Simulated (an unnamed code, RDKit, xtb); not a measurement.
# Which structure has the formula C3H8N?

Only the formula C3H8N is given (odd number of electrons). Aim: find the structure of lowest free energy at 600 K, then its properties.

The funnel: GFN2-xTB relaxations, single points with a density functional, relaxations at r2SCAN-D4/def2-SVP, harmonic vibrations, and a last energy at a higher level. All values are calculated.

5 further runs of the same task are left out: 5 set aside as unsound or not needed.

**1. Possible bonding patterns**

A program enumerates the bonding patterns with one Lewis structure each (two rings at most, one unusual centre or charged pair), with their diastereomers. O–O, O–halogen and N–halogen bonds and N–N–N chains are not drawn. That gives 19 candidates.

c052 [CH2-][NH2+][CH]C; c054 [CH2][C-](C)[NH3+]; c130 CCC[NH]; c246 [CH2][CH-][NH2+]C; c278 CC(C)[NH]; c332 C[CH]CN; c338 [CH2][NH+]([CH2-])C; c343 C[CH][CH-][NH3+]; c357 [CH2]C[NH2+][CH2-]; c523 [CH2]C(C)N; c540 CC[N]C; c591 C[CH]NC; c631 CC[CH]N; c702 [CH2]NCC; c844 [CH2]N(C)C; c856 [CH2]CNC; c865 [CH2]C[CH-][NH3+]; c934 [CH2]CCN; c991 C[C](C)N.

Candidates are built by distance geometry, with a force field where one applies, in up to four conformers (letters a to d).

**2. Search with GFN2-xTB**

All 52 starts are relaxed the same way. One of them, c338a (enumerated, embedded by distance geometry and MMFF94), in full:

File start.xyz:

```xyz
12
c338a
C      0.563071    -0.184961     0.542892
C      2.933739     0.096391     0.828247
C      2.003983    -2.091710     1.024219
N      1.878185    -0.765721     0.335659
H      0.183716    -0.049910     1.520365
H     -0.046633     0.067329    -0.283312
H      1.943332    -0.972495    -0.673479
H      3.029636     0.357514     1.878376
H      3.582673     0.604538     0.123457
H      1.198941    -2.735341     0.553752
H      1.853572    -2.030760     2.072793
H      2.963672    -2.505165     0.781881
```

The run is started by

```sh
$ xtb start.xyz --gfn 2 --opt --uhf 1
```

Log (excerpt; [...] marks lines left out):

```text
* xtb version 6.7.1
[...]
          :  # basis functions                  24          :
[...]
          :  # electrons                        25          :
[...]
          :  Hamiltonian                  GFN2-xTB          :
[...]
          :  net charge                          0          :
          :  unpaired electrons                  1          :
[...]
   *** convergence criteria satisfied after 10 iterations ***
[...]
   *** GEOMETRY OPTIMIZATION CONVERGED AFTER 23 ITERATIONS ***
[...]
   *** convergence criteria satisfied after 3 iterations ***
[...]
         ::                     SUMMARY                     ::
         :::::::::::::::::::::::::::::::::::::::::::::::::::::
         :: total energy             -13.246132229063 Eh    ::
         :: gradient norm              0.000212794400 Eh/a0 ::
         :: HOMO-LUMO gap              7.214834111404 eV    ::
         ::.................................................::
         :: SCC energy               -13.416038171280 Eh    ::
         :: -> isotropic ES            0.016520959082 Eh    ::
         :: -> anisotropic ES          0.003095591003 Eh    ::
         :: -> anisotropic XC          0.010089089561 Eh    ::
         :: -> dispersion             -0.005825674041 Eh    ::
         :: repulsion energy           0.169905942217 Eh    ::
         :: add. restraining           0.000000000000 Eh    ::
         :: total charge               0.000000000000 e     ::
         :::::::::::::::::::::::::::::::::::::::::::::::::::::
[...]
        13        1.0000           -0.2732273              -7.4349 (HOMO)
        14                         -0.0080870              -0.2201 (LUMO)
[...]
     #   Z          covCN         q      C6AA      α(0)
     1   6 C        2.796    -0.195    33.129     9.429
     2   6 C        2.796    -0.195    33.128     9.429
     3   6 C        3.705    -0.067    21.944     6.697
     4   7 N        3.580     0.083    19.801     6.609
     5   1 H        0.925    -0.001     3.079     2.744
     6   1 H        0.925    -0.008     3.202     2.798
     7   1 H        0.859     0.179     1.222     1.732
     8   1 H        0.925    -0.001     3.080     2.744
     9   1 H        0.925    -0.008     3.199     2.797
    10   1 H        0.925     0.067     2.123     2.278
    11   1 H        0.925     0.082     1.964     2.191
    12   1 H        0.925     0.067     2.123     2.278
[...]
     #   Z sym  total        # sym  WBO       # sym  WBO       # sym  WBO
 ---------------------------------------------------------------------------
     1   6 C    3.359 --     6 H    0.981     5 H    0.980     4 N    0.927
                             2 C    0.441
     2   6 C    3.359 --     9 H    0.981     8 H    0.980     4 N    0.927
                             1 C    0.441
     3   6 C    3.960 --    10 H    0.982    12 H    0.982     4 N    0.980
                            11 H    0.979
     4   7 N    3.776 --     3 C    0.980     7 H    0.937     2 C    0.927
                             1 C    0.927
     5   1 H    1.000 --     1 C    0.980
     6   1 H    1.000 --     1 C    0.981
     7   1 H    0.968 --     4 N    0.937
     8   1 H    1.000 --     2 C    0.980
     9   1 H    1.000 --     2 C    0.981
[...]
molecular dipole:
                 x           y           z       tot (Debye)
 q only:        0.187      -1.161      -0.263
   full:        0.149      -0.842      -0.312       2.314
molecular quadrupole (traceless):
[...]
          | TOTAL ENERGY              -13.246132229063 Eh   |
          | GRADIENT NORM               0.000212794400 Eh/α |
          | HOMO-LUMO GAP               7.214834111404 eV   |
           -------------------------------------------------
[...]
```

**3. What the search left**

52 of the 52 relaxations converged; 19 ended on a minimum already found. 33 distinct structures remain, the lowest 22 here:

| label | start | SMILES after | spin | energy (kcal/mol) | note |
| --- | --- | --- | --- | --- | --- |
| c991a | drawn | C[C](C)N | doublet | 0.0 |  |
| c844a | drawn | [CH2]N(C)C | doublet | 2.2 |  |
| c591a | drawn | C[CH]NC | doublet | 2.4 |  |
| c540b | drawn | CC[N]C | doublet | 3.0 |  |
| c540a | drawn | CC[N]C | doublet | 3.4 |  |
| c591b | drawn | C[CH]NC | doublet | 3.5 |  |
| c702b | drawn | [CH2]NCC | doublet | 4.2 |  |
| c631b | drawn | CC[CH]N | doublet | 4.7 |  |
| c631a | drawn | CC[CH]N | doublet | 4.8 |  |
| c702a | drawn | [CH2]NCC | doublet | 5.0 |  |
| c702c | drawn | [CH2]NCC | doublet | 6.2 |  |
| c278a | drawn | CC(C)[NH] | doublet | 11.1 |  |
| c130d | drawn | CCC[NH] | doublet | 12.1 |  |
| c332b | drawn | C[CH]CN | doublet | 12.3 |  |
| c130b | drawn | CCC[NH] | doublet | 12.5 |  |
| c523b | drawn | [CH2]C(C)N | doublet | 15.4 |  |
| c934b | drawn | [CH2]CCN | doublet | 16.8 |  |
| c934c | drawn | [CH2]CCN | doublet | 16.9 |  |
| c856c | drawn | [CH2]CNC | doublet | 17.2 |  |
| c856d | drawn | [CH2]CNC | doublet | 17.4 |  |
| c856b | drawn | [CH2]CNC | doublet | 18.1 |  |
| c343c | drawn | [CH3][CH][CH][NH2].[H] ‡ | doublet | 41.7 | fell apart |

‡ marks the bonded skeleton alone, with all bonds drawn single: no Lewis structure was assigned that passes a check against the bond lengths.

GFN2-xTB has no spin polarisation, so it can't rank spin states and is rough for open shells.

**4. Single points on the low minima**

A choice of the minima (the low ones first, few conformers of a pattern, up to a cap) and the lowest that fell apart get a single point at r2SCAN-D4/def2-SVP on the tight-binding geometry, and one at HF/STO-3G for comparison. Within 30 kcal/mol but not screened, among others: c702c, c934c, c856c, c856d, c856b. The first, c991a:

File input.yaml:

```yaml
crystal:
  periodic: [false, false, false]
  atoms:
    - symbol: C
      position_ang: [0.948758, -0.778089, -0.342245]
    - symbol: C
      position_ang: [1.879086, -1.090007, 0.779114]
    - symbol: C
      position_ang: [3.143582, -0.312913, 0.912272]
    - symbol: "N"
      position_ang: [1.290773, -1.543680, 1.974818]
    - symbol: H
      position_ang: [0.182766, -1.548138, -0.434269]
    - symbol: H
      position_ang: [1.498733, -0.721684, -1.280371]
    - symbol: H
      position_ang: [0.434924, 0.182886, -0.202972]
    - symbol: H
      position_ang: [3.803309, -0.772799, 1.647884]
    - symbol: H
      position_ang: [3.662758, -0.275402, -0.044620]
    - symbol: H
      position_ang: [2.964800, 0.723486, 1.230437]
    - symbol: H
      position_ang: [1.963179, -1.888804, 2.646603]
    - symbol: H
      position_ang: [0.535836, -2.200456, 1.826384]
basis:
  gaussian: {orbitals: def2-SVP}
magnetization: {spin_polarized: true, initial_magnetization: 1}
hamiltonian: {xc: {name: r2SCAN}, dispersion: d4}
scf: {lower_state_search: off}
output: {orbitals: {seedname: orbitals}}
```

The run is started by

```sh
$ dft run input.yaml --threads 2 --pin off --max-ram 4350MiB --events-out events.jsonl --progress --plain --runs-dir runs
```

Log (excerpt; [...] marks lines left out):

```text
Warning: RAYON_NUM_THREADS=2 ignored (pool sized by the plan → 2); use --threads N
Functional definition: r2SCAN
  name "r2SCAN"
[...]
1110 factors; their error is unknown
[...]
mean field -4723.95294428 eV, -173.6020686921 hartree, gradient 7.9e-6 eV, S^2 0.755287; 0 other end points of the search recorded, 0 dependent functions left out
reference -4723.95295505 eV, -173.6020690879 hartree; 17, 16 occupied and 79, 80 virtual orbitals, 1110 factors
Total energy: -4724.00039716 eV, -173.6038125533 hartree
Checks for a lower state left out: stability, starts, cluster_reference, orbital_swaps, neighbouring_geometries, increment
```

Wall time 1.4 s (2 threads of Intel Xeon 6975P-C (Granite Rapids), shared host).

Relative energies in kcal/mol, each column from its lowest structure that stays in one piece:

| label | SMILES | spin | GFN2-xTB | HF/STO-3G | r2SCAN-D4/def2-SVP |
| --- | --- | --- | --- | --- | --- |
| c991a | C[C](C)N | doublet | 0.0 | 6.6 | 0.0 |
| c631a | CC[CH]N | doublet | 4.8 | 13.1 | 7.0 |
| c631b | CC[CH]N | doublet | 4.7 | 13.8 | 7.1 |
| c591a | C[CH]NC | doublet | 2.4 | 12.2 | 9.5 |
| c591b | C[CH]NC | doublet | 3.5 | 13.5 | 10.3 |
| c702b | [CH2]NCC | doublet | 4.2 | 14.8 | 11.3 |
| c702a | [CH2]NCC | doublet | 5.0 | 15.2 | 11.3 |
| c332b | C[CH]CN | doublet | 12.3 | 15.9 | 12.9 |
| c540a | CC[N]C | doublet | 3.4 | 0.0 | 13.5 |
| c278a | CC(C)[NH] | doublet | 11.1 | 2.0 | 13.6 |
| c523b | [CH2]C(C)N | doublet | 15.4 | 18.4 | 13.8 |
| c540b | CC[N]C | doublet | 3.0 | 1.1 | 14.0 |
| c130d | CCC[NH] | doublet | 12.1 | 3.2 | 15.7 |
| c130b | CCC[NH] | doublet | 12.5 | 3.4 | 15.8 |
| c844a | [CH2]N(C)C | doublet | 2.2 | 17.7 | 16.0 |
| c934b | [CH2]CCN | doublet | 16.8 | 19.7 | 16.4 |
| c343c | [CH3][CH][CH][NH2].[H] ‡ | doublet | 41.7 | 92.4 | 47.4 |

‡ marks the bonded skeleton alone, with all bonds drawn single: no Lewis structure was assigned that passes a check against the bond lengths.

Measured from c991a, GFN2-xTB misplaces c844a by 14 kcal/mol against r2SCAN-D4/def2-SVP, so minima dropped on its energies alone could hide the lowest isomer.

**5. Third filter: density-functional geometries**

6 candidates are relaxed at r2SCAN-D4/def2-SVP (chosen among the lowest in one piece). The first, c991a:

Changes to input.yaml since step 4:

```diff
@@ -28,6 +28,12 @@
 basis:
-  gaussian: {orbitals: def2-SVP}
-magnetization: {spin_polarized: true, initial_magnetization: 1}
-hamiltonian: {xc: {name: r2SCAN}, dispersion: d4}
-scf: {lower_state_search: off}
-output: {orbitals: {seedname: orbitals}}
+  gaussian:
+    orbitals: def2-SVP
+total_charge: 0
+magnetization:
+  spin_polarized: true
+  initial_magnetization: 1
+hamiltonian:
+  xc: r2scan
+  dispersion: d4
+relax:
+  f_tol: 0.003
```

The run is started by

```sh
$ dft run input.yaml --threads 2 --pin off --max-ram 4350MiB --events-out events.jsonl --progress --plain --runs-dir runs
```

Log (excerpt; [...] marks lines left out):

```text
Warning: RAYON_NUM_THREADS=2 ignored (pool sized by the plan → 2); use --threads N
[...]
[... 2 set-up lines as earlier in the session ...]
[...]
1110 factors; their error is unknown
[...]
mean field -4723.95294428 eV, -173.6020686921 hartree, gradient 3.2e-5 eV, S^2 0.755287; 0 other end points of the search recorded, 0 dependent functions left out
[...]
reference -4723.95295505 eV, -173.6020690879 hartree; 17, 16 occupied and 79, 80 virtual orbitals, 1110 factors
relax step   1: F+E_penalty+E_count = -4724.00038639 eV  Δ(F+E_penalty+E_count) = +0.000e0 eV  max|allowed force component| = 5.186e-1 eV/Å  Δτ_max = 0.0000 Å  (31 SCF iters, accepted)
[...]
relax step   6: F+E_penalty+E_count = -4724.03237236 eV  Δ(F+E_penalty+E_count) = -9.818e-5 eV  max|allowed force component| = 4.880e-3 eV/Å  Δτ_max = 0.0098 Å  (34 SCF iters, accepted)
[...]
Atom 2 at     3.151279    -0.327140     0.910458 Å, force     0.001088    -0.000504     0.001122 eV/Å
Atom 3 at     1.280296    -1.500984     1.978717 Å, force     0.000748    -0.001815    -0.000581 eV/Å
Atom 4 at     0.194168    -1.588363    -0.479425 Å, force    -0.000496     0.000136    -0.000453 eV/Å
Atom 5 at     1.494290    -0.691869    -1.301045 Å, force     0.000001    -0.000025     0.000606 eV/Å
Atom 6 at     0.392889     0.153023    -0.184131 Å, force     0.000448    -0.000442     0.000370 eV/Å
Atom 7 at     3.852779    -0.808567     1.614988 Å, force     0.000645     0.000425     0.000124 eV/Å
Atom 8 at     3.666110    -0.229217    -0.057916 Å, force    -0.000630    -0.000192     0.000436 eV/Å
Atom 9 at     2.975384     0.703458     1.293912 Å, force    -0.000404    -0.000771    -0.000099 eV/Å
Atom 10 at     1.940186    -1.865458     2.663360 Å, force     0.000009     0.001468    -0.000958 eV/Å
Atom 11 at     0.521260    -2.167785     1.851149 Å, force     0.000395     0.001540    -0.000746 eV/Å
Dipole moment:    -0.004014    -0.197219     0.080426 e Å
```

Wall time 16 s (2 threads of Intel Xeon 6975P-C (Granite Rapids), shared host).

Energy change by step (eV): 0.0000, -0.0272, -0.0313, -0.0319, -0.0312, -0.0320, -0.0320.

After the run. Bond lengths: C1–C2 1.491 Å, C2–C3 1.491 Å, C2–N4 1.408 Å, C1–H5 1.105 Å, C1–H6 1.101 Å, C1–H7 1.114 Å, C3–H8 1.105 Å, C3–H9 1.101 Å, C3–H10 1.114 Å, N4–H11 1.018 Å, N4–H12 1.018 Å. Some angles: C1–C2–C3 119.5°, C1–C2–N4 115.6°, C3–C2–N4 115.6°, C2–C1–H5 111.7°, C2–C1–H6 111.1°, C2–C1–H7 112.5°, C2–C3–H8 111.7°, C2–C3–H9 111.1°, C2–C3–H10 112.5°, C2–N4–H11 113.4°.

**6. After refinement**

| label | spin | r2SCAN-D4/def2-SVP (kcal/mol) | r2SCAN-D4/def2-SVP, relaxed (kcal/mol) | time |
| --- | --- | --- | --- | --- |
| c991a | doublet | 0.0 | 0.0 | 16 s |
| c631a | doublet | 7.0 | 5.0 | 29 s |
| c631b | doublet | 7.1 | 5.3 | 39 s |
| c591a | doublet | 9.5 | 9.4 | 19 s |
| c591b | doublet | 10.3 | 10.2 | 17 s |
| c702b | doublet | 11.3 | 11.1 | 17 s |

c991a: Bond lengths: C1–C2 1.491 Å, C2–C3 1.491 Å, C2–N4 1.408 Å, C1–H5 1.105 Å, C1–H6 1.101 Å, C1–H7 1.114 Å, C3–H8 1.105 Å, C3–H9 1.101 Å, C3–H10 1.114 Å, N4–H11 1.018 Å, N4–H12 1.018 Å. Some angles: C1–C2–C3 119.5°, C1–C2–N4 115.6°, C3–C2–N4 115.6°, C2–C1–H5 111.7°, C2–C1–H6 111.1°, C2–C1–H7 112.5°, C2–C3–H8 111.7°, C2–C3–H9 111.1°, C2–C3–H10 112.5°, C2–N4–H11 113.4°.

c631a: Bond lengths: C1–C2 1.526 Å, C2–C3 1.491 Å, C3–N4 1.400 Å, C1–H5 1.102 Å, C1–H6 1.101 Å, C1–H7 1.103 Å, C2–H8 1.115 Å, C2–H9 1.110 Å, C3–H10 1.097 Å, N4–H11 1.017 Å, N4–H12 1.019 Å. Some angles: C1–C2–C3 112.9°, C2–C3–N4 117.9°, C1–C2–H8 109.3°, C1–C2–H9 109.6°, C3–C2–H8 110.8°, C3–C2–H9 109.3°, C2–C1–H5 111.1°, C2–C1–H6 111.6°, C2–C1–H7 110.9°, C2–C3–H10 118.5°.

c631b: Bond lengths: C1–C2 1.531 Å, C2–C3 1.494 Å, C3–N4 1.402 Å, C1–H5 1.103 Å, C1–H6 1.101 Å, C1–H7 1.102 Å, C2–H8 1.103 Å, C2–H9 1.115 Å, C3–H10 1.096 Å, N4–H11 1.016 Å, N4–H12 1.018 Å. Some angles: C1–C2–C3 114.5°, C2–C3–N4 118.4°, C1–C2–H8 109.4°, C1–C2–H9 108.2°, C3–C2–H8 108.2°, C3–C2–H9 110.7°, C2–C1–H5 111.8°, C2–C1–H6 111.1°, C2–C1–H7 111.1°, C2–C3–H10 118.5°.

c591a: Bond lengths: C1–C2 1.488 Å, C2–N4 1.395 Å, C3–N4 1.445 Å, C1–H5 1.100 Å, C1–H6 1.112 Å, C1–H7 1.106 Å, C2–H8 1.097 Å, N4–H9 1.018 Å, C3–H10 1.111 Å, C3–H11 1.102 Å, C3–H12 1.100 Å. Some angles: C1–C2–N4 118.0°, C2–N4–C3 118.7°, C1–C2–H8 119.5°, N4–C2–H8 114.3°, C2–C1–H5 111.0°, C2–C1–H6 113.3°, C2–C1–H7 111.6°, C2–N4–H9 113.2°, C3–N4–H9 113.3°, N4–C3–H10 114.0°.

**7. Harmonic analysis of the finalists**

The lowest few in one piece go on as finalists (c591a, c591b, c702b drop out). Harmonic vibrations at r2SCAN-D4/def2-SVP test each finalist and give the zero-point energy and the thermal terms. The first, c991a:

File input.yaml:

```yaml
crystal:
  periodic: [false, false, false]
  atoms:
    - {symbol: C, position_ang: [0.952330, -0.795763, -0.348226]}
    - {symbol: C, position_ang: [1.887532, -1.106935, 0.771193]}
    - {symbol: C, position_ang: [3.151279, -0.327140, 0.910458]}
    - {symbol: N, position_ang: [1.280296, -1.500984, 1.978717]}
    - {symbol: H, position_ang: [0.194168, -1.588363, -0.479425]}
    - {symbol: H, position_ang: [1.494290, -0.691869, -1.301045]}
    - {symbol: H, position_ang: [0.392889, 0.153023, -0.184131]}
    - {symbol: H, position_ang: [3.852779, -0.808567, 1.614988]}
    - {symbol: H, position_ang: [3.666110, -0.229217, -0.057916]}
    - {symbol: H, position_ang: [2.975384, 0.703458, 1.293912]}
    - {symbol: H, position_ang: [1.940186, -1.865458, 2.663360]}
    - {symbol: H, position_ang: [0.521260, -2.167785, 1.851149]}
basis:
  gaussian: {orbitals: def2-SVP}
magnetization: {spin_polarized: true, initial_magnetization: 1}
hamiltonian: {xc: {name: r2SCAN}, dispersion: d4}
scf: {lower_state_search: "off"}
phonons: {}
```

The run is started by

```sh
$ dft run input.yaml --threads 2 --pin off --max-ram 4350MiB --events-out events.jsonl --progress --plain --runs-dir runs
```

Log (excerpt; [...] marks lines left out):

```text
Warning: RAYON_NUM_THREADS=2 ignored (pool sized by the plan → 2); use --threads N
[... 2 set-up lines as earlier in the session ...]
[...]
1110 factors; their error is unknown
[...]
mean field -4723.98498817 eV, -173.6032462830 hartree, gradient 2.5e-6 eV, S^2 0.755266; 0 other end points of the search recorded, 0 dependent functions left out
[...]
reference -4723.98499904 eV, -173.6032466826 hartree; 17, 16 occupied and 79, 80 virtual orbitals, 1110 factors
[...]
1110 factors; their error is unknown
mean field -4723.98482308 eV, -173.6032402163 hartree, gradient 1.7e-6 eV, S^2 0.755272; 0 other end points of the search recorded, 0 dependent functions left out
[...]
reference -4723.98483395 eV, -173.6032406159 hartree; 17, 16 occupied and 79, 80 virtual orbitals, 1110 factors
[...]
1110 factors; their error is unknown
[...]
Atom 6 at     0.392889     0.153023    -0.184131 Å, force     0.000450    -0.000442     0.000368 eV/Å
Atom 7 at     3.852779    -0.808567     1.614988 Å, force     0.000650     0.000430     0.000120 eV/Å
Atom 8 at     3.666110    -0.229217    -0.057916 Å, force    -0.000630    -0.000208     0.000420 eV/Å
Atom 9 at     2.975384     0.703458     1.293912 Å, force    -0.000404    -0.000783    -0.000111 eV/Å
Atom 10 at     1.940186    -1.865458     2.663360 Å, force    -0.000000     0.001462    -0.000966 eV/Å
Atom 11 at     0.521260    -2.167785     1.851149 Å, force     0.000393     0.001538    -0.000760 eV/Å
Dipole moment:    -0.004015    -0.197217     0.080426 e Å
Vibrations: 182.20 186.15 319.31 343.10 374.41 412.47 725.51 811.90 942.46 968.16 1016.39 1069.04 1072.28 1342.29 1343.71 1395.02 1398.00 1435.63 1447.10 1459.03 1474.77 1618.29 2919.21 2929.82 3046.56 3047.09 3119.96 3122.27 3506.12 3613.61 cm⁻¹, zero-point energy 2.891427 eV
Checks for a lower state left out: stability, starts, cluster_reference, orbital_swaps, neighbouring_geometries, increment
```

Wall time 82 s (2 threads of Intel Xeon 6975P-C (Granite Rapids), shared host).

**8. Thermal terms of the finalists**

At 600 K and 1 atm, ideal gas, rigid rotor and harmonic oscillator:

| label | SMILES | spin | point group | lowest mode (cm⁻¹) | zero-point (kcal/mol) | G − E (kcal/mol) |
| --- | --- | --- | --- | --- | --- | --- |
| c991a | C[C](C)N | doublet | Cs | 182 | 66.7 | 23.4 |
| c631a | CC[CH]N | doublet | C1 | 101 | 67.1 | 22.9 |
| c631b | CC[CH]N | doublet | C1 | 92 | 67.2 | 22.9 |

Chiral structures get −RT ln 2 for their mirror image.

**9. Energies at the top level**

Each finalist gets a single point at CCSD(T)/def2-SVP + MP2/def2-TZVPP - MP2/def2-SVP.

c991a, CCSD(T)/def2-SVP:

Changes to input.yaml since step 7:

```diff
@@ -18,4 +18,3 @@
 magnetization: {spin_polarized: true, initial_magnetization: 1}
-hamiltonian: {xc: {name: r2SCAN}, dispersion: d4}
-scf: {lower_state_search: "off"}
-phonons: {}
+correlation: {method: ccsd_t, frozen_orbitals: {"N": 1, C: 1, H: 0}}
+scf: {omitted_lower_state_checks: [cluster_reference]}
```

The run is started by

```sh
$ dft run input.yaml --threads 2 --pin off --max-ram 4350MiB --events-out events.jsonl --progress --plain --runs-dir runs
```

Log (excerpt; [...] marks lines left out):

```text
Warning: RAYON_NUM_THREADS=2 ignored (pool sized by the plan → 2); use --threads N
Functional definition: HF
  name "HF"
[...]
1002 factors; integrals over basis functions are off by at most 1.1e-3 eV
[...]
mean field -4695.25361954 eV, -172.5473879609 hartree, gradient 2.7e-6 eV, S^2 0.761513; 0 other end points of the search recorded, 0 dependent functions left out
4 core orbitals not correlated: weight in the atoms' cores, before any rotation towards them, 1.000 or more for the frozen orbitals, at most 0.000 for the correlated occupied ones
reference -4695.25361954 eV, -172.5473879609 hartree; 13, 12 occupied and 79, 80 virtual orbitals, 1002 factors
second order -15.84322807 eV of doubles, -0.00000000 eV of singles
cycle   1  -16.80642097 eV  change   -9.6e-1 eV  update   8.2e-2
[...]
cycle  10  -17.32499527 eV  change    3.3e-6 eV  update   2.1e-5
perturbative correction -0.49038934 eV, -0.0180214760 hartree
Total energy: -4713.06900415 eV, -173.2020912698 hartree
Checks for a lower state left out: cluster_reference
```

Run time: 14 s. Hardware: 2 threads of Intel Xeon 6975P-C (Granite Rapids), shared host; peak memory 0.84 GiB.

[end of part 1 of 2]
